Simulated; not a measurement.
Molecular dynamics of CH5O

Input file:

```yaml
crystal:
  periodic: [false, false, false]
  atoms:
    - { symbol: H, position_ang: [-0.869422, -0.330221, -0.480319] }
    - { symbol: C, position_ang: [0.21448, -0.241771, 0.292199] }
    - { symbol: O, position_ang: [1.119126, 0.648495, -0.210381] }
    - { symbol: H, position_ang: [-1.657927, -0.365003, -1.063866] }
    - { symbol: H, position_ang: [0.617588, -1.262423, 0.257213] }
    - { symbol: H, position_ang: [-0.216124, 0.007135, 1.278239] }
    - { symbol: H, position_ang: [0.792279, 1.543788, -0.072886] }
magnetization:
  spin_polarized: true
  initial_magnetization: 1
basis:
  gaussian: { orbitals: def2-SVP }
hamiltonian:
  xc: pbe0
md:
  timestep: 0.5
  n_steps: 200
  ensemble: nve
  temperature: 300.0
  initial_velocities: maxwell_boltzmann
  seed: 8446
```

Launched with:

```bash
$ dft run input.yaml --threads 1 --pin off --max-ram 2048MiB --backend cpu --events-out ev --progress --plain --runs-dir out
```

It starts at the highest image of a converged band, a first-order saddle point between two minima.

Output, in part (one step line in 3, the closing report, with atoms numbered from 0):

```
md step     0: t =     0.00 fs  T =   300.0 K  F+E_penalty+E_count = -3156.29010583 eV  E_kin = 0.193890 eV  conserved = -3156.09621583 eV  (24 SCF iters)
md step     3: t =     1.50 fs  T =   234.8 K  F+E_penalty+E_count = -3156.24728363 eV  E_kin = 0.151783 eV  conserved = -3156.09550068 eV  (27 SCF iters)
md step     6: t =     3.00 fs  T =   150.3 K  F+E_penalty+E_count = -3156.19238794 eV  E_kin = 0.097169 eV  conserved = -3156.09521864 eV  (24 SCF iters)
md step     9: t =     4.50 fs  T =   103.2 K  F+E_penalty+E_count = -3156.16234681 eV  E_kin = 0.066672 eV  conserved = -3156.09567448 eV  (27 SCF iters)
md step    12: t =     6.00 fs  T =    40.6 K  F+E_penalty+E_count = -3156.12124373 eV  E_kin = 0.026268 eV  conserved = -3156.09497562 eV  (24 SCF iters)
md step    15: t =     7.50 fs  T =    70.9 K  F+E_penalty+E_count = -3156.14095040 eV  E_kin = 0.045848 eV  conserved = -3156.09510217 eV  (24 SCF iters)
md step    18: t =     9.00 fs  T =   177.1 K  F+E_penalty+E_count = -3156.21018283 eV  E_kin = 0.114486 eV  conserved = -3156.09569720 eV  (26 SCF iters)
md step    21: t =    10.50 fs  T =   252.6 K  F+E_penalty+E_count = -3156.25873965 eV  E_kin = 0.163269 eV  conserved = -3156.09547086 eV  (26 SCF iters)
md step    24: t =    12.00 fs  T =   316.2 K  F+E_penalty+E_count = -3156.30011897 eV  E_kin = 0.204352 eV  conserved = -3156.09576701 eV  (27 SCF iters)
md step    27: t =    13.50 fs  T =   315.9 K  F+E_penalty+E_count = -3156.30021397 eV  E_kin = 0.204162 eV  conserved = -3156.09605152 eV  (26 SCF iters)
md step    30: t =    15.00 fs  T =   228.3 K  F+E_penalty+E_count = -3156.24267021 eV  E_kin = 0.147527 eV  conserved = -3156.09514346 eV  (26 SCF iters)
md step    33: t =    16.50 fs  T =   196.6 K  F+E_penalty+E_count = -3156.22248844 eV  E_kin = 0.127088 eV  conserved = -3156.09540016 eV  (28 SCF iters)
md step    36: t =    18.00 fs  T =   204.5 K  F+E_penalty+E_count = -3156.22756108 eV  E_kin = 0.132144 eV  conserved = -3156.09541740 eV  (27 SCF iters)
md step    39: t =    19.50 fs  T =   238.8 K  F+E_penalty+E_count = -3156.24949968 eV  E_kin = 0.154307 eV  conserved = -3156.09519303 eV  (25 SCF iters)
md step    42: t =    21.00 fs  T =   325.1 K  F+E_penalty+E_count = -3156.30579407 eV  E_kin = 0.210089 eV  conserved = -3156.09570515 eV  (27 SCF iters)
md step    45: t =    22.50 fs  T =   379.2 K  F+E_penalty+E_count = -3156.34068406 eV  E_kin = 0.245065 eV  conserved = -3156.09561856 eV  (28 SCF iters)
md step    48: t =    24.00 fs  T =   417.5 K  F+E_penalty+E_count = -3156.36517376 eV  E_kin = 0.269804 eV  conserved = -3156.09536987 eV  (26 SCF iters)
md step    51: t =    25.50 fs  T =   457.2 K  F+E_penalty+E_count = -3156.39182658 eV  E_kin = 0.295492 eV  conserved = -3156.09633435 eV  (26 SCF iters)
md step    54: t =    27.00 fs  T =   371.2 K  F+E_penalty+E_count = -3156.33532221 eV  E_kin = 0.239937 eV  conserved = -3156.09538504 eV  (26 SCF iters)
md step    57: t =    28.50 fs  T =   319.0 K  F+E_penalty+E_count = -3156.30096431 eV  E_kin = 0.206145 eV  conserved = -3156.09481935 eV  (24 SCF iters)
md step    60: t =    30.00 fs  T =   395.1 K  F+E_penalty+E_count = -3156.35135534 eV  E_kin = 0.255378 eV  conserved = -3156.09597748 eV  (26 SCF iters)
md step    63: t =    31.50 fs  T =   420.2 K  F+E_penalty+E_count = -3156.36715435 eV  E_kin = 0.271573 eV  conserved = -3156.09558111 eV  (25 SCF iters)
md step    66: t =    33.00 fs  T =   440.7 K  F+E_penalty+E_count = -3156.38010144 eV  E_kin = 0.284845 eV  conserved = -3156.09525622 eV  (24 SCF iters)
md step    69: t =    34.50 fs  T =   506.4 K  F+E_penalty+E_count = -3156.42323165 eV  E_kin = 0.327306 eV  conserved = -3156.09592523 eV  (28 SCF iters)
md step    72: t =    36.00 fs  T =   508.3 K  F+E_penalty+E_count = -3156.42427792 eV  E_kin = 0.328489 eV  conserved = -3156.09578853 eV  (26 SCF iters)
md step    75: t =    37.50 fs  T =   456.3 K  F+E_penalty+E_count = -3156.39049243 eV  E_kin = 0.294876 eV  conserved = -3156.09561679 eV  (26 SCF iters)
md step    78: t =    39.00 fs  T =   394.6 K  F+E_penalty+E_count = -3156.35041875 eV  E_kin = 0.255030 eV  conserved = -3156.09538869 eV  (25 SCF iters)
md step    81: t =    40.50 fs  T =   380.4 K  F+E_penalty+E_count = -3156.34100378 eV  E_kin = 0.245880 eV  conserved = -3156.09512399 eV  (24 SCF iters)
md step    84: t =    42.00 fs  T =   443.5 K  F+E_penalty+E_count = -3156.38248740 eV  E_kin = 0.286609 eV  conserved = -3156.09587871 eV  (27 SCF iters)
md step    87: t =    43.50 fs  T =   465.3 K  F+E_penalty+E_count = -3156.39630919 eV  E_kin = 0.300716 eV  conserved = -3156.09559322 eV  (27 SCF iters)
md step    90: t =    45.00 fs  T =   479.0 K  F+E_penalty+E_count = -3156.40469732 eV  E_kin = 0.309566 eV  conserved = -3156.09513092 eV  (24 SCF iters)
md step    93: t =    46.50 fs  T =   551.4 K  F+E_penalty+E_count = -3156.45242693 eV  E_kin = 0.356358 eV  conserved = -3156.09606927 eV  (26 SCF iters)
md step    96: t =    48.00 fs  T =   524.8 K  F+E_penalty+E_count = -3156.43540676 eV  E_kin = 0.339208 eV  conserved = -3156.09619834 eV  (25 SCF iters)
md step    99: t =    49.50 fs  T =   402.3 K  F+E_penalty+E_count = -3156.35487275 eV  E_kin = 0.260036 eV  conserved = -3156.09483670 eV  (24 SCF iters)
md step   102: t =    51.00 fs  T =   397.7 K  F+E_penalty+E_count = -3156.35267077 eV  E_kin = 0.257056 eV  conserved = -3156.09561520 eV  (26 SCF iters)
md step   105: t =    52.50 fs  T =   409.4 K  F+E_penalty+E_count = -3156.36040566 eV  E_kin = 0.264618 eV  conserved = -3156.09578730 eV  (26 SCF iters)
md step   108: t =    54.00 fs  T =   394.6 K  F+E_penalty+E_count = -3156.35008999 eV  E_kin = 0.255010 eV  conserved = -3156.09507952 eV  (23 SCF iters)
md step   111: t =    55.50 fs  T =   458.5 K  F+E_penalty+E_count = -3156.39192361 eV  E_kin = 0.296351 eV  conserved = -3156.09557284 eV  (26 SCF iters)
md step   114: t =    57.00 fs  T =   528.4 K  F+E_penalty+E_count = -3156.43731771 eV  E_kin = 0.341491 eV  conserved = -3156.09582663 eV  (25 SCF iters)
md step   117: t =    58.50 fs  T =   548.1 K  F+E_penalty+E_count = -3156.45012648 eV  E_kin = 0.354206 eV  conserved = -3156.09592055 eV  (26 SCF iters)
md step   120: t =    60.00 fs  T =   498.5 K  F+E_penalty+E_count = -3156.41796731 eV  E_kin = 0.322160 eV  conserved = -3156.09580731 eV  (27 SCF iters)
md step   123: t =    61.50 fs  T =   418.9 K  F+E_penalty+E_count = -3156.36584932 eV  E_kin = 0.270756 eV  conserved = -3156.09509292 eV  (24 SCF iters)
md step   126: t =    63.00 fs  T =   420.4 K  F+E_penalty+E_count = -3156.36734281 eV  E_kin = 0.271684 eV  conserved = -3156.09565917 eV  (28 SCF iters)
md step   129: t =    64.50 fs  T =   413.8 K  F+E_penalty+E_count = -3156.36324237 eV  E_kin = 0.267408 eV  conserved = -3156.09583454 eV  (28 SCF iters)
md step   132: t =    66.00 fs  T =   380.0 K  F+E_penalty+E_count = -3156.34043195 eV  E_kin = 0.245562 eV  conserved = -3156.09486955 eV  (26 SCF iters)
md step   135: t =    67.50 fs  T =   461.5 K  F+E_penalty+E_count = -3156.39398199 eV  E_kin = 0.298299 eV  conserved = -3156.09568347 eV  (27 SCF iters)
md step   138: t =    69.00 fs  T =   532.3 K  F+E_penalty+E_count = -3156.44023600 eV  E_kin = 0.344018 eV  conserved = -3156.09621765 eV  (26 SCF iters)
md step   141: t =    70.50 fs  T =   488.8 K  F+E_penalty+E_count = -3156.41141583 eV  E_kin = 0.315942 eV  conserved = -3156.09547335 eV  (26 SCF iters)
md step   144: t =    72.00 fs  T =   462.4 K  F+E_penalty+E_count = -3156.39419479 eV  E_kin = 0.298852 eV  conserved = -3156.09534258 eV  (25 SCF iters)
md step   147: t =    73.50 fs  T =   474.2 K  F+E_penalty+E_count = -3156.40249876 eV  E_kin = 0.306467 eV  conserved = -3156.09603164 eV  (26 SCF iters)
md step   150: t =    75.00 fs  T =   430.2 K  F+E_penalty+E_count = -3156.37345539 eV  E_kin = 0.278063 eV  conserved = -3156.09539199 eV  (25 SCF iters)
md step   153: t =    76.50 fs  T =   410.6 K  F+E_penalty+E_count = -3156.36086565 eV  E_kin = 0.265379 eV  conserved = -3156.09548636 eV  (25 SCF iters)
md step   156: t =    78.00 fs  T =   421.1 K  F+E_penalty+E_count = -3156.36758625 eV  E_kin = 0.272157 eV  conserved = -3156.09542902 eV  (25 SCF iters)
md step   159: t =    79.50 fs  T =   458.8 K  F+E_penalty+E_count = -3156.39205007 eV  E_kin = 0.296497 eV  conserved = -3156.09555326 eV  (23 SCF iters)
md step   162: t =    81.00 fs  T =   489.7 K  F+E_penalty+E_count = -3156.41253896 eV  E_kin = 0.316505 eV  conserved = -3156.09603383 eV  (25 SCF iters)
md step   165: t =    82.50 fs  T =   447.7 K  F+E_penalty+E_count = -3156.38469910 eV  E_kin = 0.289349 eV  conserved = -3156.09535049 eV  (25 SCF iters)
md step   168: t =    84.00 fs  T =   445.5 K  F+E_penalty+E_count = -3156.38331662 eV  E_kin = 0.287909 eV  conserved = -3156.09540722 eV  (23 SCF iters)
md step   171: t =    85.50 fs  T =   470.4 K  F+E_penalty+E_count = -3156.40013316 eV  E_kin = 0.304039 eV  conserved = -3156.09609456 eV  (24 SCF iters)
md step   174: t =    87.00 fs  T =   421.5 K  F+E_penalty+E_count = -3156.36761921 eV  E_kin = 0.272443 eV  conserved = -3156.09517633 eV  (24 SCF iters)
md step   177: t =    88.50 fs  T =   434.6 K  F+E_penalty+E_count = -3156.37615324 eV  E_kin = 0.280870 eV  conserved = -3156.09528327 eV  (23 SCF iters)
md step   180: t =    90.00 fs  T =   494.7 K  F+E_penalty+E_count = -3156.41578865 eV  E_kin = 0.319715 eV  conserved = -3156.09607375 eV  (24 SCF iters)
md step   183: t =    91.50 fs  T =   477.2 K  F+E_penalty+E_count = -3156.40398063 eV  E_kin = 0.308438 eV  conserved = -3156.09554277 eV  (24 SCF iters)
md step   186: t =    93.00 fs  T =   456.1 K  F+E_penalty+E_count = -3156.39038197 eV  E_kin = 0.294800 eV  conserved = -3156.09558184 eV  (23 SCF iters)
md step   189: t =    94.50 fs  T =   443.4 K  F+E_penalty+E_count = -3156.38224396 eV  E_kin = 0.286550 eV  conserved = -3156.09569445 eV  (25 SCF iters)
md step   192: t =    96.00 fs  T =   416.9 K  F+E_penalty+E_count = -3156.36488250 eV  E_kin = 0.269465 eV  conserved = -3156.09541708 eV  (25 SCF iters)
md step   195: t =    97.50 fs  T =   423.6 K  F+E_penalty+E_count = -3156.36926525 eV  E_kin = 0.273773 eV  conserved = -3156.09549179 eV  (25 SCF iters)
md step   198: t =    99.00 fs  T =   445.2 K  F+E_penalty+E_count = -3156.38346944 eV  E_kin = 0.287757 eV  conserved = -3156.09571214 eV  (25 SCF iters)
md step   200: t =   100.00 fs  T =   450.4 K  F+E_penalty+E_count = -3156.38639277 eV  E_kin = 0.291063 eV  conserved = -3156.09532966 eV  (24 SCF iters)
Total energy: -3156.38642609 eV, -115.9950616832 hartree
Atom 0 at    -0.548234    -0.564820    -0.056318 Å, force     1.023695    -0.263200     0.638892 eV/Å
Atom 1 at     0.418451    -0.292406     0.493226 Å, force    -0.425537    -0.472936    -0.482421 eV/Å
Atom 2 at     1.132298     0.668754    -0.217610 Å, force     0.612985    -0.687849     0.237847 eV/Å
Atom 3 at    -5.246972     0.160812    -4.241202 Å, force     0.000008    -0.000001     0.000004 eV/Å
Atom 4 at     1.112838    -1.134331     0.656431 Å, force    -0.439737    -0.312478    -0.401084 eV/Å
Atom 5 at     0.143512    -0.002759     1.516536 Å, force    -0.187043     0.412761     0.258193 eV/Å
Atom 6 at     0.565734     1.416178    -0.237703 Å, force    -0.584371     1.323703    -0.251430 eV/Å
Dipole moment:    -0.308021     0.071518     0.139076 e Å
```

All steps were run. The conserved energy stayed within 0.22 meV per atom of its start (net change 0.13 meV per atom), so the integration is sound. The kinetic energy rose, since the run started high on the potential surface and went downhill. It ends in pieces (CH4O + H), so much of that is their flight and rotation, not heat. A run of 0.1 ps of so small a system gives no equilibrium averages.

Between its relaxed ends the band would form H1–H4 and break H1–C2. These pairs go: H1–H4 0.98 → 6.33 Å, H1–C2 1.33 → 1.14 Å. In the last frame they stand as before the step (other bonds may differ from the relaxed reactants and products). It ends as CH4O + H. Pairs count as bonded within 1.25 times the sum of covalent radii (0.12 Å more for H–H).

Last frame:

```xyz
7
Properties=species:S:1:pos:R:3
H -0.548 -0.565 -0.056
C 0.418 -0.292 0.493
O 1.132 0.669 -0.218
H -5.247 0.161 -4.241
H 1.113 -1.134 0.656
H 0.143 -0.003 1.516
H 0.566 1.416 -0.238
```

Run time: 4.6 min on 1 thread of Arm Neoverse V2, on a shared host, peak memory 0.11 GiB.
